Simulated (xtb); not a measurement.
**AlN2H5 (SMILES [NH2][AlH][NH2]): GFN1-xTB**

Wanted: a structure relaxation of AlN2H5. 

The calculation is run with xtb 6.7.1 later snapshot.

1 further run of the same task is left out (set aside as unsound or not needed).

**1. The structure to begin with**

The species is AlN2H5 (8 atoms), meant as a singlet with charge 0. As SMILES, `[NH2][AlH][NH2]`. All atoms were displaced at random from a relaxed shape. The run starts from this shape.

Bond lengths: N1–Al2 1.788 Å, Al2–N3 1.887 Å, N1–H4 1.053 Å, N1–H5 0.944 Å, Al2–H6 1.534 Å, N3–H7 0.910 Å, N3–H8 0.951 Å. Angles: N1–Al2–N3 128.7°, N1–Al2–H6 113.4°, N3–Al2–H6 117.9°, Al2–N1–H4 128.3°, Al2–N1–H5 121.1°, Al2–N3–H7 122.9°, Al2–N3–H8 122.9°, H4–N1–H5 110.4°, H7–N3–H8 114.2°.

**2. A geometry optimisation at GFN1-xTB**

start.xyz

```xyz
8

N     -1.055900     0.742800    -0.964550
Al     0.176100     0.436370     0.294400
N      0.894790    -1.212830     0.863280
H     -1.587450     0.040700    -1.542440
H     -1.245100     1.620430    -1.257590
H      0.742640     1.718830     0.916220
H      0.683760    -2.005300     0.469600
H      1.463060    -1.293950     1.621880
```

Launch:

```
$ xtb start.xyz --opt lax --gfn 1 > start.out
```

Output:

```text
* xtb version 6.7.1
[...]
          :  # basis functions                  28          :
[...]
          :  # electrons                        18          :
[...]
          :  Hamiltonian                  GFN1-xTB          :
[...]
          :  net charge                          0          :
          :  unpaired electrons                  0          :
[...]
   *** convergence criteria satisfied after 9 iterations ***
[...]
   *** GEOMETRY OPTIMIZATION CONVERGED AFTER 9 ITERATIONS ***
[...]
   *** convergence criteria satisfied after 3 iterations ***
[...]
         ::                     SUMMARY                     ::
         :::::::::::::::::::::::::::::::::::::::::::::::::::::
         :: total energy             -10.413386893056 Eh    ::
         :: gradient norm              0.001451166885 Eh/a0 ::
         :: HOMO-LUMO gap              5.029498221823 eV    ::
         ::.................................................::
         :: SCC energy               -10.511976255539 Eh    ::
         :: -> electrostatic           0.050981623931 Eh    ::
         :: repulsion energy           0.100271952751 Eh    ::
         :: dispersion energy         -0.001682590268 Eh    ::
         :: halogen bond corr.         0.000000000000 Eh    ::
         :: add. restraining           0.000000000000 Eh    ::
         :: total charge               0.000000000000 e     ::
         :::::::::::::::::::::::::::::::::::::::::::::::::::::
[...]
         9        2.0000           -0.3757418             -10.2245 (HOMO)
        10                         -0.1909112              -5.1950 (LUMO)
[...]
     #   Z sym  total        # sym  WBO       # sym  WBO       # sym  WBO
 ---------------------------------------------------------------------------
     1   7      3.062 --     2      1.144     5      0.914     4      0.908
     2  13      3.295 --     1      1.144     3      1.143     6      0.871
     3   7      3.061 --     2      1.143     8      0.914     7      0.908
     4   1      0.958 --     1      0.908
     5   1      0.960 --     1      0.914
     6   1      0.991 --     2      0.871
     7   1      0.958 --     3      0.908
     8   1      0.960 --     3      0.914
 ---------------------------------------------------------------------------
[...]
          | TOTAL ENERGY              -10.413386893056 Eh   |
          | GRADIENT NORM               0.001451166885 Eh/α |
          | HOMO-LUMO GAP               5.029498221823 eV   |
           -------------------------------------------------
[...]
```

Standard error:

```text
normal termination of xtb
```

It also wrote xtbopt.xyz:

```text
8
 energy: -10.413386893056 gnorm: 0.001451166885 xtb: 6.7.1
N           -0.98695910176147        0.66788112996898       -0.92508279949341
Al           0.25685256858032        0.55466278634300        0.35188660549463
N            0.79606626196405       -1.09368104329543        0.79001931482542
H           -1.37583783306992       -0.10276284075348       -1.45188600326414
H           -1.36347414458520        1.52492572443198       -1.30606373245673
H            0.81189547537286        1.78445263869542        1.04285961949872
H            0.44960679770665       -1.96298178769526        0.40604117112437
H            1.48374997579270       -1.32544660769520        1.49302582427113
```

Wall time 0.087 s (1 thread of Arm Neoverse N1, shared host).

The path in brief:

| step | energy from the first frame kept (eV) |
| --- | --- |
| 0 | 0.0000 |
| 1 | -0.5423 |
| 2 | -0.6115 |
| 3 | -0.6292 |
| 4 | -0.6341 |
| 5 | -0.6395 |
| 6 | -0.6413 |
| 7 | -0.6425 |
| 8 | -0.6430 |

After the run. Bond lengths: N1–Al2 1.786 Å, Al2–N3 1.789 Å, N1–H4 1.011 Å, N1–H5 1.011 Å, Al2–H6 1.516 Å, N3–H7 1.012 Å, N3–H8 1.010 Å. Angles: N1–Al2–N3 116.3°, N1–Al2–H6 122.0°, N3–Al2–H6 121.7°, Al2–N1–H4 126.3°, Al2–N1–H5 125.6°, Al2–N3–H7 126.6°, Al2–N3–H8 125.9°, H4–N1–H5 107.9°, H7–N3–H8 107.5°.

**3. Results**

Level: GFN1-xTB.

```
               quantity         value
total energy at the end  -10.41339 Eh
          dipole moment        1.06 D
            HOMO energy     -10.22 eV
            LUMO energy      -5.20 eV
          HOMO–LUMO gap       5.03 eV
      dispersion energy  -4.42 kJ/mol
```

At the final geometry: Bond lengths: N1–Al2 1.786 Å, Al2–N3 1.789 Å, N1–H4 1.011 Å, N1–H5 1.011 Å, Al2–H6 1.516 Å, N3–H7 1.012 Å, N3–H8 1.010 Å. Angles: N1–Al2–N3 116.3°, N1–Al2–H6 122.0°, N3–Al2–H6 121.7°, Al2–N1–H4 126.3°, Al2–N1–H5 125.6°, Al2–N3–H7 126.6°, Al2–N3–H8 125.9°, H4–N1–H5 107.9°, H7–N3–H8 107.5°. The optimisation took 9 steps and changed the energy by -0.643 eV.
